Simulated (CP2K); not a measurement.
# C2HClF2 (SMILES F/C=C(\F)Cl) at GFN2-xTB

What is the energy change on altering one bond length of C2HClF2 at GFN2-xTB? 

Program for the calculation: CP2K 2026.2.

4 further runs of the same task are left out: 2 that didn't finish, 2 set aside as unsound or not needed.

### Step 1. The molecule

C2HClF2: 6 atoms, total charge 0, spin state singlet. SMILES: `F/C=C(\F)Cl`. The coordinates come from a PBE0-D4/def2-TZVP relaxation.

Bond lengths: F1–C2 1.329 Å, C2–C3 1.324 Å, C3–F4 1.320 Å, C3–Cl5 1.701 Å, C2–H6 1.080 Å. Angles: F1–C2–C3 120.9°, C2–C3–F4 122.6°, C2–C3–Cl5 123.0°, F4–C3–Cl5 114.4°, F1–C2–H6 115.7°, C3–C2–H6 123.4°.

### Step 2. Energy and gradient at GFN2-xTB

The input, molecule.inp:

```
&FORCE_EVAL
    METHOD Quickstep
    &DFT
        ! Quickstep
        &QS
            METHOD XTB
            EPS_DEFAULT 1.0E-10
            &XTB
                GFN_TYPE TBLITE
                &TBLITE
                    METHOD GFN2
                &END
                CHECK_ATOMIC_CHARGES F
            &END
        &END
        &POISSON
            PERIODIC NONE
            POISSON_SOLVER ANALYTIC
        &END
        ! self-consistent field
        &SCF
            SCF_GUESS ATOMIC
            EPS_SCF 1.0E-06
            MAX_SCF 150
            ADDED_MOS 4
            &DIAGONALIZATION
                ALGORITHM STANDARD
            &END
            &MIXING
                METHOD DIRECT_P_MIXING
                ALPHA 0.4
            &END
            &SMEAR ON
                METHOD FERMI_DIRAC
                ELECTRONIC_TEMPERATURE [K] 300
            &END
        &END
        ! extra output
        &PRINT
            &MOMENTS
                PERIODIC F
                REFERENCE COM
                MAX_MOMENT 1
            &END
            &MO ON
                ENERGIES T
                OCCUPATION_NUMBERS T
                NDIGITS 6
                &EACH
                    QS_SCF 0
                &END
                ADD_LAST NUMERIC
            &END
            &HIRSHFELD OFF
            &END
        &END
    &END
    &SUBSYS
        &CELL
            ABC 12.7 14.5 15.1
            PERIODIC NONE
        &END
        &COORD
            F      0.146600    -1.084800     1.451900
            C     -0.051300     0.001600     0.711600
            C      0.060900    -0.043500    -0.606500
            F      0.370700    -1.149700    -1.255800
            Cl    -0.180800     1.313400    -1.603300
            H     -0.304100     0.899300     1.256000
        &END
        &TOPOLOGY
            &CENTER_COORDINATES
            &END
        &END
    &END
    &PRINT
        &FORCES ON
        &END
    &END
&END

&GLOBAL
    PROJECT molecule
    RUN_TYPE ENERGY_FORCE
    PRINT_LEVEL MEDIUM
&END
```

Command:

```console
$ OMP_NUM_THREADS=1 cp2k.psmp molecule.inp > molecule.out
```

Output:

```text
CP2K| version string:                                       CP2K version 2026.2
 CP2K| Input file name                                              molecule.inp

 GLOBAL| Basis set file name                                           BASIS_SET
 GLOBAL| Potential file name                                           POTENTIAL
 GLOBAL| Coordinate file name                                      __STD_INPUT__
 GLOBAL| Method name                                                        CP2K
 GLOBAL| Project name                                                   molecule
 GLOBAL| Run type                                                   ENERGY_FORCE
 GLOBAL| FFT library                                                       FFTW3
 GLOBAL| Diagonalization library                                       ScaLAPACK
 GLOBAL| Global print level                                               MEDIUM
 GLOBAL| Total number of message passing processes                             1
 GLOBAL| Number of threads for this process                                    1
 GLOBAL| CPU model name                                                  UNKNOWN

 CELL| Volume [angstrom^3]:                                          2780.665000
 CELL| Vector a [angstrom]:      12.700     0.000     0.000   |a| =    12.700000
 CELL| Vector b [angstrom]:       0.000    14.500     0.000   |b| =    14.500000
 CELL| Vector c [angstrom]:       0.000     0.000    15.100   |c| =    15.100000
 CELL| Angle (b,c), alpha [degree]:                                    90.000000
 CELL| Angle (a,c), beta  [degree]:                                    90.000000
 CELL| Angle (a,b), gamma [degree]:                                    90.000000
 CELL| Numerically orthorhombic:                                             YES
 CELL| Periodicity                                                          NONE

 GENERATE|  Preliminary Number of Bonds generated:                             0
 GENERATE|  Achieved consistency in connectivity generation.

                  #####   #####        #     #   #     #       #
                 #     # #     #      #    ##### #     #   # #####  ####
                 #     # #           #       #   ###   #       #   #    #
                 #     #  #####     #        #   #  #  #   #   #   ######
                 #   # #       #   #         #   #   # #   #   #   #
                 #    #  #     #  #          #   #  #  # # #   #    #   #
                  #### #  #####  #           #   ###   ##  #   #     ###

                                   GFN2-xTB
                                 Version 0.0

 xTB| Parameter file                                             xTB1_parameters
 xTB| Basis expansion STO-NG                                                   6
 xTB| Basis expansion STO-NG for Hydrogen                                      4
 xTB| Repulsive pair potential accuracy                               0.1000E-09
 xTB| Repulsive enhancement factor                                      0.000000
 xTB| Halogen interaction potential                                            T
 xTB| Halogen interaction potential cutoff radius                         20.000
 xTB| Nonbonded interactions                                                   F
 xTB| vdW potential type:                                              DFTD3(BJ)
 xTB| D3 Dispersion: Parameter                                         dftd3.dat
 xTB| Huckel constants ks kp kd                        1.850     2.250     2.000
 xTB| Huckel constants ksp k2sh                                  2.080     2.850
 xTB| Mataga-Nishimoto exponent                                            2.000
 xTB| Repulsion potential exponent                                         1.500
 xTB| Coordination number scaling kcn(s) kcn(p) kc     0.006    -0.003    -0.005
 xTB| Electronegativity scaling                                           -0.007
 xTB| Halogen potential scaling kxr kx2                          1.300     0.440
 xTB| SCC mixer:                                                       AUTO
 xTB| tblite accuracy:                                                 1.000E+00
 xTB| tblite SCC mixer damping:                                            0.400
 xTB| tblite SCC mixer iterations:                                           250
 xTB| tblite SCC mixer memory:                                               250
 xTB| tblite SCC mixer solver:                                         GVD
 xTB| tblite SCC mixer omega0:                                         1.000E-02
 xTB| tblite SCC mixer min weight:                                     1.000E+00
 xTB| tblite SCC mixer max weight:                                     1.000E+05
 xTB| tblite SCC mixer weight factor:                                  1.000E-02

 ATOMIC KIND INFORMATION

  1. Atomic kind: F                                     Number of atoms:       2

     Orbital Basis Set                                                 F _STO-4G

       Number of orbital shell sets:                                           2
       Number of orbital shells:                                               2
       Number of primitive Cartesian functions:                                8
       Number of Cartesian basis functions:                                    4
       Number of spherical basis functions:                                    4
       Norm type:                                                              3

     AE Potential information for                                       Fluorine
       Gaussian exponent of the core charge distribution:               3.858025
       Electronic configuration (s p d ...):                       2   5   0   0

[... 108 lines left out ...]
 Number of electrons:                                                         30
 Number of occupied orbitals:                                                 15
 Number of molecular orbitals:                                                26

 Number of orbital functions:                                                 26
 Number of independent orbital functions:                                     26

 SCF WAVEFUNCTION OPTIMIZATION

  Step     Update method      Time    Convergence         Total energy    Change
  ------------------------------------------------------------------------------
     1 TBLite/Diag 0.40E+00    0.0     0.72807010       -18.2921784699 -1.83E+01
     2 TBLite/Diag 0.40E+00    0.0     0.92260034       -18.6456917979 -3.54E-01
     3 TBLite/Diag 0.40E+00    0.0     0.40977226       -18.7543532214 -1.09E-01
     4 TBLite/Diag 0.40E+00    0.0     0.09358707       -18.7613257403 -6.97E-03
     5 TBLite/Diag 0.40E+00    0.0     0.01382810       -18.7615009310 -1.75E-04
     6 TBLite/Diag 0.40E+00    0.0     0.00522727       -18.7615350376 -3.41E-05
     7 TBLite/Diag 0.40E+00    0.0     0.00156726       -18.7615416048 -6.57E-06
     8 TBLite/Diag 0.40E+00    0.0     0.00268774       -18.7615476183 -6.01E-06
     9 TBLite/Diag 0.40E+00    0.0     0.00094607       -18.7615485597 -9.41E-07
    10 TBLite/Diag 0.40E+00    0.0     0.00025373       -18.7615486058 -4.62E-08
    11 TBLite/Diag 0.40E+00    0.0     0.00008914       -18.7615486106 -4.75E-09
    12 TBLite/Diag 0.40E+00    0.0     0.00001711       -18.7615486109 -2.99E-10
    13 TBLite/Diag 0.40E+00    0.0     0.00000792       -18.7615486109 -4.78E-11
    14 TBLite/Diag 0.40E+00    0.0     0.00000416       -18.7615486109 -3.48E-11
    15 TBLite/Diag 0.40E+00    0.0     0.00000096       -18.7615486109 -2.72E-12

  *** SCF run converged in    15 steps ***

  Core Hamiltonian energy:                                    -18.87466453326630
  Repulsive potential energy:                                   0.10087765215087
  Electrostatic energy:                                         0.01521820808951
  Self-consistent dispersion energy:                           -0.00298021055137
  Non-self consistent dispersion energy:                        0.00000027262859
  Correction for halogen bonding:                               0.00000000000000
  Electronic entropic energy:                                  -0.00000000000000
  Fermi energy:                                                -0.29669679848167

  Total energy:                                               -18.76154861094870
  Total energy (extrapolated to T->0):                        -18.76154861094870

 MULLIKEN POPULATION ANALYSIS

  # Atom   Element   Kind        Atomic population                    Net charge
       1     F          1                 7.168880                     -0.168880
       4     F          1                 7.152673                     -0.152673
       2     C          2                 3.909524                      0.090476
       3     C          2                 3.771414                      0.228586
       5     Cl         3                 7.093845                     -0.093845
       6     H          4                 0.903664                      0.096336
 # Total charge                          30.000000                     -0.000000

 TB_DIPOLE| Dipole type                                             non-periodic
 TB_DIPOLE| Ref. Point [Bohr]      11.99875168      13.63248358      13.43974812
 TB_DIPOLE| Moment [a.u.]          -0.15949815       0.59017885       0.27161982
 TB_DIPOLE| Moment [Debye]         -0.40540383       1.50008486       0.69038866
 TB_DIPOLE| Derivative [a.u.]       0.00000000       0.00000000       0.00000000

 MO| EIGENVALUES AND OCCUPATION NUMBERS
 MO|
 MO|  Index      Eigenvalue [a.u.]        Eigenvalue [eV]             Occupation
 MO|      1              -1.095448             -29.808666               2.000000
 MO|      2              -0.871638             -23.718483               2.000000
 MO|      3              -0.855586             -23.281670               2.000000
[... 22 lines of this table left out ...]
 MO|     26               0.547261              14.891727               0.000000
 MO| Sum:                                                              30.000000
 MO| E(Fermi):           -0.296697 a.u.         -8.073530 eV
 MO| Band gap:            0.170707 a.u.          4.645163 eV

 ENERGY| Total FORCE_EVAL ( QS ) energy [hartree]            -18.761548610948704

 FORCES| Atomic forces [hartree/bohr]
 FORCES|   Atom     x               y               z               |f|
 FORCES|      1  1.65602542E-04 -2.34052879E-03  5.01263626E-03   5.53462027E-03
 FORCES|      2 -1.25433599E-03  4.79375427E-03  1.57711658E-03   5.20007072E-03
 FORCES|      3 -1.14563800E-03  4.30788202E-03  1.76914636E-03   4.79585371E-03
 FORCES|      4  2.30633885E-03 -7.80895581E-03 -6.13809174E-03   1.01968211E-02
 FORCES|      5 -5.96573217E-04  3.60863837E-03 -3.24307350E-03   4.88832244E-03
 FORCES|      6  5.24605812E-04 -2.56079005E-03  1.02226605E-03   2.80675700E-03
 FORCES| Sum     7.58941521E-18 -1.37043155E-16 -1.47451495E-17
 FORCES| Total atomic force                                       1.38042910E-16

 MEMORY| Estimated peak process memory [MiB]                                 140

 -------------------------------------------------------------------------------
 ----                             MULTIGRID INFO                            ----
 -------------------------------------------------------------------------------
 total grid count     :           930              cutoff [a.u.]            1.00

 -------------------------------------------------------------------------------
 -                                                                             -
 -                                T I M I N G                                  -
 -                                                                             -
 -------------------------------------------------------------------------------
 SUBROUTINE                       CALLS  ASD         SELF TIME        TOTAL TIME
                                MAXIMUM       AVERAGE  MAXIMUM  AVERAGE  MAXIMUM
 CP2K                                 1  1.0    0.004    0.004    0.053    0.053
 qs_forces                            1  2.0    0.000    0.000    0.042    0.042
 qs_energies                          1  3.0    0.000    0.000    0.039    0.039
 scf_env_do_scf                       1  4.0    0.000    0.000    0.034    0.034
 scf_env_do_scf_inner_loop           15  5.0    0.004    0.004    0.034    0.034
 qs_scf_new_mos                      15  6.0    0.000    0.000    0.023    0.023
 cp_dbcsr_plus_fm_fm_t               17  7.9    0.000    0.000    0.014    0.014
 calculate_dm_sparse                 16  7.0    0.000    0.000    0.013    0.013
 dbcsr_multiply_generic              17  8.9    0.001    0.001    0.011    0.011
 rebuild_ks_matrix                   16  6.8    0.000    0.000    0.005    0.005
 build_tblite_ks_matrix              16  7.8    0.005    0.005    0.005    0.005
 qs_init_subsys                       1  2.0    0.001    0.001    0.005    0.005
 make_m2s                            34  9.9    0.000    0.000    0.005    0.005
 copy_dbcsr_to_fm                    31  7.4    0.000    0.000    0.005    0.005
 qs_ks_update_qs_env                 15  6.0    0.000    0.000    0.005    0.005
 -------------------------------------------------------------------------------

 -------------------------------------------------------------------------------
```

It took 0.44 s on 1 thread of Arm Neoverse N1, shared host; peak memory 0.14 GiB.

(Part 1 of 2 ends here.)
